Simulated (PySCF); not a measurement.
Gas-phase reaction: C₂HF₃ + 3 C₄H₁₀ (isobutane) ⇌ CH₃CF₃ + 4 C₃H₇ (n-propyl)

Energies from PySCF, thermal terms from the rigid-rotor harmonic-oscillator model, ideal gas at 1 bar. † marks an energy on the PBE0/def2-TZVP geometry and frequencies; other levels use their own. MP2 freezes the core. 6-31G* has spherical d functions here. Open shells (unrestricted): C₃H₇ (n-propyl) (multiplicity 2); the rest are closed-shell singlets. MP2 isn't extrapolated to the basis-set limit.

| level | ΔH°(298 K), kJ |
|---|---|
| HF/6-31G* | 276 |
| HF/def2-TZVP† | ? |
| MP2/def2-TZVPP† | 578 |
| PBE/def2-SVP | ? |
| r2SCAN/def2-TZVP† | 465 |

Q: Complete the blanks.

A: 
- HF/def2-TZVP†, ΔH°(298 K), kJ: 279
- PBE/def2-SVP, ΔH°(298 K), kJ: 538
